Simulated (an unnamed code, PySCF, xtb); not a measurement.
Quantity: homolytic bond dissociation enthalpy at 298 K (no spin–orbit term), in kcal/mol, for 12 gas-phase cases. Each level is set beside frozen-core CCSD(T)/cc-pVTZ (unnamed code) at the same geometry; that level has limits of its own, so these are differences and not errors against nature. The cases were drawn at random from main-group species without core potentials whose T1 diagnostic is under 0.02 (0.04 for open shells) and whose DFT solution showed no instability where it was tested. HF, MP2 and DFT values come from PySCF or the unnamed code, semi-empirical ones (differences of heats of formation) from MOPAC, thermal terms from GFN2-xTB (xtb).

| case | reference level | PBE-D3(BJ)/def2-TZVP |
|---|---|---|
| C–Ge bond of `C[C](=O)[GeH3]`, giving `C[C]=O` and `[GeH3]` | 61.5 | 60.3 |
| C–Si bond of `C=CC[SiH3]` (C–C–C–Si torsion 106°), giving `[CH2]C=C` and `[SiH3]` | 70.3 | 67.9 |
| Si–F bond of `O[Si](O)(O)F`, giving `O[Si](O)O` and `[F]` | 161.2 | 160.6 |
| C–C bond of `CC=O`, giving `[CH3]` and `[CH]=O` | 83.0 | 84.9 |
| F–Si bond of `F[Si](F)(F)F`, giving `F[Si](F)F` and `[F]` | 160.1 | 159.6 |
| C–C bond of `CC(=O)C=O` (O–C–C–O torsion 180°), giving `C[C]=O` and `[CH]=O` | 72.0 | 70.5 |
| Al–Br bond of `[Cl][Al]([Cl])[Br]`, giving `[Br]` and `[Cl][Al][Cl]` | 100.6 | 99.6 |
| Al–Br bond of `[Cl][Al]([Br])[Br]`, giving `[Br]` and `[Cl][Al][Br]` | 100.0 | 98.8 |
| C–C bond of `CC(=O)[SeH]` (O–C–Se–H torsion 0°), giving `O=[C][SeH]` (O–C–Se–H torsion 180°) and `[CH3]` | 76.9 | 78.9 |
| Ga–Cl bond of `[CH3][Ga]([Cl])[Cl]`, giving `[CH3][Ga][Cl]` and `[Cl]` | 104.1 | 102.5 |
| C–C bond of `CC(=O)O` (O–C–O–H torsion 0°), giving `O=[C]O` (O–C–O–H torsion 0°) and `[CH3]` | 93.7 | 93.5 |
| C–S bond of `C=CCS` (C–C–C–S torsion 118°, C–C–S–H torsion -57°), giving `[CH2]C=C` and `[SH]` | 58.6 | 61.3 |

```
level                    cases  mean signed difference  mean absolute difference  largest
-----------------------  -----  ----------------------  ------------------------  -------
PBE-D3(BJ)/def2-TZVP        12                   -0.30                      1.40    +2.65
frozen-core MP2/cc-pVTZ     12                   +5.30                      5.30    +10.6
B3LYP/3-21G                  9                   -8.45                      9.13    -15.9
B3LYP/6-311+G**              5                   -8.19                      8.19    -11.7
B3LYP/6-31G*                 9                   -4.37                      4.37    -9.48
BP86/6-31G*                  9                   -2.56                      2.91    -6.62
M06-2X/6-31G*                9                   +0.59                      4.20    -7.01
PBE/6-31G*                   9                   -0.87                      2.70    -4.87
frozen-core MP2/6-31G*       7                   +0.89                      3.11    +4.27
HF/3-21G                     7                   -33.1                      33.1    -45.7
HF/6-31G*                    7                   -26.7                      26.7    -34.1
HF/STO-3G                    4                   -5.53                      5.53    -9.81
HF/cc-pVTZ                  12                   -26.6                      26.6    -35.4
```

PBE-D3(BJ)/def2-TZVP lies farthest off for C–S bond of `C=CCS` (C–C–C–S torsion 118°, C–C–S–H torsion -57°), giving `[CH2]C=C` and `[SH]` (+2.65 kcal/mol); C–Si bond of `C=CC[SiH3]` (C–C–C–Si torsion 106°), giving `[CH2]C=C` and `[SiH3]` (-2.44 kcal/mol); C–C bond of `CC(=O)[SeH]` (O–C–Se–H torsion 0°), giving `O=[C][SeH]` (O–C–Se–H torsion 180°) and `[CH3]` (+2.04 kcal/mol). It lies closest for C–C bond of `CC(=O)O` (O–C–O–H torsion 0°), giving `O=[C]O` (O–C–O–H torsion 0°) and `[CH3]` (-0.21 kcal/mol); F–Si bond of `F[Si](F)(F)F`, giving `F[Si](F)F` and `[F]` (-0.41 kcal/mol); Si–F bond of `O[Si](O)(O)F`, giving `O[Si](O)O` and `[F]` (-0.53 kcal/mol).
